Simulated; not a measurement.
## Molecular dynamics of BH$_{4}$NO

Input file:

```yaml
crystal:
  periodic: [false, false, false]
  atoms:
    - { symbol: B, position_ang: [0.054916, 0.067207, 0.001616] }
    - { symbol: O, position_ang: [-0.004392, -0.524959, 1.243782] }
    - { symbol: H, position_ang: [-0.87248, -0.424423, 1.650198] }
    - { symbol: "N", position_ang: [1.258818, 0.004403, -0.714865] }
    - { symbol: H, position_ang: [2.086108, -0.457881, -0.355594] }
    - { symbol: H, position_ang: [1.376256, 0.416969, -1.629392] }
    - { symbol: H, position_ang: [-0.894326, 0.637284, -0.488645] }
basis:
  gaussian: { orbitals: cc-pVDZ }
hamiltonian:
  xc: b3lyp
md:
  timestep: 0.5
  n_steps: 150
  ensemble: nve
  temperature: 200.0
  initial_velocities: maxwell_boltzmann
  seed: 863636
```

Command:

```bash
$ dft run input.yaml --threads 1 --pin off --max-ram 2048MiB --backend cpu --events-out ev --progress --plain --runs-dir out
```

It starts from a relaxed structure.

Output, in part (one step line in 2, the closing report, with atoms numbered from 0):

```
md step     0: t =     0.00 fs  T =   200.0 K  F+E_penalty+E_count = -4281.31281657 eV  E_kin = 0.129260 eV  conserved = -4281.18355658 eV  (22 SCF iters)
md step     2: t =     1.00 fs  T =   190.5 K  F+E_penalty+E_count = -4281.30662180 eV  E_kin = 0.123104 eV  conserved = -4281.18351800 eV  (25 SCF iters)
md step     4: t =     2.00 fs  T =   165.6 K  F+E_penalty+E_count = -4281.29047364 eV  E_kin = 0.107044 eV  conserved = -4281.18342941 eV  (25 SCF iters)
md step     6: t =     3.00 fs  T =   133.7 K  F+E_penalty+E_count = -4281.26976738 eV  E_kin = 0.086413 eV  conserved = -4281.18335437 eV  (24 SCF iters)
md step     8: t =     4.00 fs  T =   102.2 K  F+E_penalty+E_count = -4281.24935499 eV  E_kin = 0.066058 eV  conserved = -4281.18329691 eV  (25 SCF iters)
md step    10: t =     5.00 fs  T =    77.1 K  F+E_penalty+E_count = -4281.23304462 eV  E_kin = 0.049805 eV  conserved = -4281.18323974 eV  (22 SCF iters)
md step    12: t =     6.00 fs  T =    63.7 K  F+E_penalty+E_count = -4281.22435586 eV  E_kin = 0.041147 eV  conserved = -4281.18320878 eV  (21 SCF iters)
md step    14: t =     7.00 fs  T =    64.7 K  F+E_penalty+E_count = -4281.22505454 eV  E_kin = 0.041811 eV  conserved = -4281.18324313 eV  (21 SCF iters)
md step    16: t =     8.00 fs  T =    76.9 K  F+E_penalty+E_count = -4281.23300379 eV  E_kin = 0.049674 eV  conserved = -4281.18333022 eV  (24 SCF iters)
md step    18: t =     9.00 fs  T =    92.2 K  F+E_penalty+E_count = -4281.24297439 eV  E_kin = 0.059569 eV  conserved = -4281.18340572 eV  (23 SCF iters)
md step    20: t =    10.00 fs  T =   103.5 K  F+E_penalty+E_count = -4281.25034287 eV  E_kin = 0.066913 eV  conserved = -4281.18343033 eV  (24 SCF iters)
md step    22: t =    11.00 fs  T =   108.2 K  F+E_penalty+E_count = -4281.25336125 eV  E_kin = 0.069931 eV  conserved = -4281.18343047 eV  (24 SCF iters)
md step    24: t =    12.00 fs  T =   105.9 K  F+E_penalty+E_count = -4281.25187948 eV  E_kin = 0.068452 eV  conserved = -4281.18342783 eV  (24 SCF iters)
md step    26: t =    13.00 fs  T =    97.2 K  F+E_penalty+E_count = -4281.24620300 eV  E_kin = 0.062805 eV  conserved = -4281.18339820 eV  (24 SCF iters)
md step    28: t =    14.00 fs  T =    85.0 K  F+E_penalty+E_count = -4281.23826872 eV  E_kin = 0.054933 eV  conserved = -4281.18333559 eV  (23 SCF iters)
md step    30: t =    15.00 fs  T =    75.2 K  F+E_penalty+E_count = -4281.23185447 eV  E_kin = 0.048570 eV  conserved = -4281.18328407 eV  (21 SCF iters)
md step    32: t =    16.00 fs  T =    72.3 K  F+E_penalty+E_count = -4281.23002477 eV  E_kin = 0.046738 eV  conserved = -4281.18328657 eV  (21 SCF iters)
md step    34: t =    17.00 fs  T =    76.3 K  F+E_penalty+E_count = -4281.23264247 eV  E_kin = 0.049310 eV  conserved = -4281.18333281 eV  (21 SCF iters)
md step    36: t =    18.00 fs  T =    82.9 K  F+E_penalty+E_count = -4281.23696057 eV  E_kin = 0.053587 eV  conserved = -4281.18337390 eV  (24 SCF iters)
md step    38: t =    19.00 fs  T =    88.2 K  F+E_penalty+E_count = -4281.24038809 eV  E_kin = 0.056998 eV  conserved = -4281.18339018 eV  (23 SCF iters)
md step    40: t =    20.00 fs  T =    90.2 K  F+E_penalty+E_count = -4281.24169816 eV  E_kin = 0.058297 eV  conserved = -4281.18340109 eV  (24 SCF iters)
md step    42: t =    21.00 fs  T =    87.8 K  F+E_penalty+E_count = -4281.24015320 eV  E_kin = 0.056750 eV  conserved = -4281.18340369 eV  (24 SCF iters)
md step    44: t =    22.00 fs  T =    80.9 K  F+E_penalty+E_count = -4281.23564890 eV  E_kin = 0.052271 eV  conserved = -4281.18337833 eV  (24 SCF iters)
md step    46: t =    23.00 fs  T =    71.7 K  F+E_penalty+E_count = -4281.22967725 eV  E_kin = 0.046339 eV  conserved = -4281.18333870 eV  (22 SCF iters)
md step    48: t =    24.00 fs  T =    63.9 K  F+E_penalty+E_count = -4281.22458174 eV  E_kin = 0.041269 eV  conserved = -4281.18331308 eV  (22 SCF iters)
md step    50: t =    25.00 fs  T =    59.8 K  F+E_penalty+E_count = -4281.22197868 eV  E_kin = 0.038676 eV  conserved = -4281.18330281 eV  (21 SCF iters)
md step    52: t =    26.00 fs  T =    60.9 K  F+E_penalty+E_count = -4281.22263327 eV  E_kin = 0.039344 eV  conserved = -4281.18328888 eV  (22 SCF iters)
md step    54: t =    27.00 fs  T =    68.3 K  F+E_penalty+E_count = -4281.22742478 eV  E_kin = 0.044150 eV  conserved = -4281.18327445 eV  (22 SCF iters)
md step    56: t =    28.00 fs  T =    83.2 K  F+E_penalty+E_count = -4281.23707996 eV  E_kin = 0.053786 eV  conserved = -4281.18329364 eV  (22 SCF iters)
md step    58: t =    29.00 fs  T =   103.7 K  F+E_penalty+E_count = -4281.25034286 eV  E_kin = 0.066990 eV  conserved = -4281.18335327 eV  (24 SCF iters)
md step    60: t =    30.00 fs  T =   124.3 K  F+E_penalty+E_count = -4281.26372663 eV  E_kin = 0.080318 eV  conserved = -4281.18340884 eV  (24 SCF iters)
md step    62: t =    31.00 fs  T =   140.0 K  F+E_penalty+E_count = -4281.27394212 eV  E_kin = 0.090508 eV  conserved = -4281.18343436 eV  (23 SCF iters)
md step    64: t =    32.00 fs  T =   148.5 K  F+E_penalty+E_count = -4281.27939725 eV  E_kin = 0.095949 eV  conserved = -4281.18344791 eV  (24 SCF iters)
md step    66: t =    33.00 fs  T =   148.3 K  F+E_penalty+E_count = -4281.27931396 eV  E_kin = 0.095858 eV  conserved = -4281.18345633 eV  (24 SCF iters)
md step    68: t =    34.00 fs  T =   139.2 K  F+E_penalty+E_count = -4281.27338119 eV  E_kin = 0.089950 eV  conserved = -4281.18343111 eV  (24 SCF iters)
md step    70: t =    35.00 fs  T =   123.7 K  F+E_penalty+E_count = -4281.26330548 eV  E_kin = 0.079947 eV  conserved = -4281.18335884 eV  (24 SCF iters)
md step    72: t =    36.00 fs  T =   108.5 K  F+E_penalty+E_count = -4281.25343034 eV  E_kin = 0.070142 eV  conserved = -4281.18328845 eV  (24 SCF iters)
md step    74: t =    37.00 fs  T =   100.0 K  F+E_penalty+E_count = -4281.24792805 eV  E_kin = 0.064648 eV  conserved = -4281.18327960 eV  (24 SCF iters)
md step    76: t =    38.00 fs  T =    99.3 K  F+E_penalty+E_count = -4281.24751454 eV  E_kin = 0.064198 eV  conserved = -4281.18331606 eV  (24 SCF iters)
md step    78: t =    39.00 fs  T =   103.5 K  F+E_penalty+E_count = -4281.25026468 eV  E_kin = 0.066922 eV  conserved = -4281.18334251 eV  (24 SCF iters)
md step    80: t =    40.00 fs  T =   110.2 K  F+E_penalty+E_count = -4281.25458561 eV  E_kin = 0.071229 eV  conserved = -4281.18335646 eV  (23 SCF iters)
md step    82: t =    41.00 fs  T =   117.7 K  F+E_penalty+E_count = -4281.25944850 eV  E_kin = 0.076058 eV  conserved = -4281.18339007 eV  (24 SCF iters)
md step    84: t =    42.00 fs  T =   122.7 K  F+E_penalty+E_count = -4281.26271407 eV  E_kin = 0.079280 eV  conserved = -4281.18343446 eV  (23 SCF iters)
md step    86: t =    43.00 fs  T =   121.1 K  F+E_penalty+E_count = -4281.26171931 eV  E_kin = 0.078283 eV  conserved = -4281.18343663 eV  (25 SCF iters)
md step    88: t =    44.00 fs  T =   112.8 K  F+E_penalty+E_count = -4281.25628603 eV  E_kin = 0.072909 eV  conserved = -4281.18337751 eV  (23 SCF iters)
md step    90: t =    45.00 fs  T =   102.8 K  F+E_penalty+E_count = -4281.24973976 eV  E_kin = 0.066425 eV  conserved = -4281.18331520 eV  (25 SCF iters)
md step    92: t =    46.00 fs  T =    96.5 K  F+E_penalty+E_count = -4281.24565370 eV  E_kin = 0.062348 eV  conserved = -4281.18330593 eV  (25 SCF iters)
md step    94: t =    47.00 fs  T =    95.0 K  F+E_penalty+E_count = -4281.24472204 eV  E_kin = 0.061397 eV  conserved = -4281.18332496 eV  (25 SCF iters)
md step    96: t =    48.00 fs  T =    96.9 K  F+E_penalty+E_count = -4281.24596899 eV  E_kin = 0.062639 eV  conserved = -4281.18333001 eV  (25 SCF iters)
md step    98: t =    49.00 fs  T =   101.6 K  F+E_penalty+E_count = -4281.24901715 eV  E_kin = 0.065680 eV  conserved = -4281.18333699 eV  (25 SCF iters)
md step   100: t =    50.00 fs  T =   108.2 K  F+E_penalty+E_count = -4281.25328508 eV  E_kin = 0.069906 eV  conserved = -4281.18337870 eV  (24 SCF iters)
md step   102: t =    51.00 fs  T =   112.6 K  F+E_penalty+E_count = -4281.25623648 eV  E_kin = 0.072802 eV  conserved = -4281.18343440 eV  (24 SCF iters)
md step   104: t =    52.00 fs  T =   110.2 K  F+E_penalty+E_count = -4281.25463684 eV  E_kin = 0.071195 eV  conserved = -4281.18344220 eV  (24 SCF iters)
md step   106: t =    53.00 fs  T =   100.0 K  F+E_penalty+E_count = -4281.24803942 eV  E_kin = 0.064652 eV  conserved = -4281.18338695 eV  (24 SCF iters)
md step   108: t =    54.00 fs  T =    87.1 K  F+E_penalty+E_count = -4281.23959516 eV  E_kin = 0.056265 eV  conserved = -4281.18333042 eV  (24 SCF iters)
md step   110: t =    55.00 fs  T =    76.3 K  F+E_penalty+E_count = -4281.23265533 eV  E_kin = 0.049339 eV  conserved = -4281.18331602 eV  (24 SCF iters)
md step   112: t =    56.00 fs  T =    69.6 K  F+E_penalty+E_count = -4281.22832135 eV  E_kin = 0.045008 eV  conserved = -4281.18331345 eV  (24 SCF iters)
md step   114: t =    57.00 fs  T =    67.5 K  F+E_penalty+E_count = -4281.22689428 eV  E_kin = 0.043595 eV  conserved = -4281.18329965 eV  (24 SCF iters)
md step   116: t =    58.00 fs  T =    70.9 K  F+E_penalty+E_count = -4281.22911136 eV  E_kin = 0.045808 eV  conserved = -4281.18330362 eV  (22 SCF iters)
md step   118: t =    59.00 fs  T =    79.3 K  F+E_penalty+E_count = -4281.23462185 eV  E_kin = 0.051274 eV  conserved = -4281.18334745 eV  (24 SCF iters)
md step   120: t =    60.00 fs  T =    88.8 K  F+E_penalty+E_count = -4281.24080637 eV  E_kin = 0.057408 eV  conserved = -4281.18339873 eV  (23 SCF iters)
md step   122: t =    61.00 fs  T =    94.7 K  F+E_penalty+E_count = -4281.24460107 eV  E_kin = 0.061190 eV  conserved = -4281.18341146 eV  (24 SCF iters)
md step   124: t =    62.00 fs  T =    95.4 K  F+E_penalty+E_count = -4281.24505783 eV  E_kin = 0.061663 eV  conserved = -4281.18339450 eV  (23 SCF iters)
md step   126: t =    63.00 fs  T =    92.2 K  F+E_penalty+E_count = -4281.24295466 eV  E_kin = 0.059569 eV  conserved = -4281.18338607 eV  (23 SCF iters)
md step   128: t =    64.00 fs  T =    85.9 K  F+E_penalty+E_count = -4281.23886152 eV  E_kin = 0.055485 eV  conserved = -4281.18337606 eV  (25 SCF iters)
md step   130: t =    65.00 fs  T =    77.8 K  F+E_penalty+E_count = -4281.23362827 eV  E_kin = 0.050293 eV  conserved = -4281.18333479 eV  (25 SCF iters)
md step   132: t =    66.00 fs  T =    72.0 K  F+E_penalty+E_count = -4281.22984545 eV  E_kin = 0.046561 eV  conserved = -4281.18328421 eV  (25 SCF iters)
md step   134: t =    67.00 fs  T =    73.1 K  F+E_penalty+E_count = -4281.23053950 eV  E_kin = 0.047266 eV  conserved = -4281.18327393 eV  (22 SCF iters)
md step   136: t =    68.00 fs  T =    82.1 K  F+E_penalty+E_count = -4281.23634247 eV  E_kin = 0.053030 eV  conserved = -4281.18331278 eV  (25 SCF iters)
md step   138: t =    69.00 fs  T =    95.4 K  F+E_penalty+E_count = -4281.24498696 eV  E_kin = 0.061628 eV  conserved = -4281.18335928 eV  (24 SCF iters)
md step   140: t =    70.00 fs  T =   108.7 K  F+E_penalty+E_count = -4281.25365691 eV  E_kin = 0.070274 eV  conserved = -4281.18338275 eV  (23 SCF iters)
md step   142: t =    71.00 fs  T =   119.7 K  F+E_penalty+E_count = -4281.26074023 eV  E_kin = 0.077338 eV  conserved = -4281.18340266 eV  (24 SCF iters)
md step   144: t =    72.00 fs  T =   126.0 K  F+E_penalty+E_count = -4281.26489602 eV  E_kin = 0.081464 eV  conserved = -4281.18343240 eV  (24 SCF iters)
md step   146: t =    73.00 fs  T =   125.4 K  F+E_penalty+E_count = -4281.26445636 eV  E_kin = 0.081022 eV  conserved = -4281.18343435 eV  (24 SCF iters)
md step   148: t =    74.00 fs  T =   117.7 K  F+E_penalty+E_count = -4281.25946265 eV  E_kin = 0.076079 eV  conserved = -4281.18338365 eV  (25 SCF iters)
md step   150: t =    75.00 fs  T =   107.8 K  F+E_penalty+E_count = -4281.25299518 eV  E_kin = 0.069678 eV  conserved = -4281.18331673 eV  (23 SCF iters)
Total energy: -4281.25320264 eV, -157.3331532595 hartree
Atom 0 at     0.056876     0.075323     0.011706 Å, force     0.464171    -0.100535    -0.246452 eV/Å
Atom 1 at    -0.003081    -0.531816     1.242315 Å, force    -0.757047     0.237692     0.157784 eV/Å
Atom 2 at    -0.908588    -0.377020     1.562487 Å, force     0.399093    -0.232015     0.268398 eV/Å
Atom 3 at     1.257115     0.011523    -0.708605 Å, force     0.606776    -0.112297    -0.498938 eV/Å
Atom 4 at     2.104475    -0.466368    -0.415130 Å, force    -0.254902    -0.094497     0.391160 eV/Å
Atom 5 at     1.362790     0.274544    -1.679397 Å, force    -0.336670     0.285859    -0.006674 eV/Å
Atom 6 at    -0.881292     0.663646    -0.463291 Å, force    -0.121421     0.015794    -0.065277 eV/Å
Dipole moment:     0.016357     0.013153    -0.157381 e Å
```

All steps were run. The conserved energy stayed within 0.05 meV per atom of its start (net change 0.034 meV per atom), so the integration is sound. Over the second half the temperature averaged 0.49 of the 200 K drawn at the start: a run that starts near a minimum puts about half its kinetic energy into the potential. A run of 0.075 ps of so small a system gives no equilibrium averages.

The same pairs are bonded in the first frame and the last. Pairs count as bonded within 1.25 times the sum of covalent radii (0.12 Å more for H–H).

Last frame:

```xyz
7
Properties=species:S:1:pos:R:3
B 0.057 0.075 0.012
O -0.003 -0.532 1.242
H -0.909 -0.377 1.562
N 1.257 0.011 -0.709
H 2.104 -0.466 -0.415
H 1.363 0.275 -1.679
H -0.881 0.664 -0.463
```

Run time: 2.8 min on 1 thread of Arm Neoverse V2, on a shared host, peak memory 0.1 GiB.
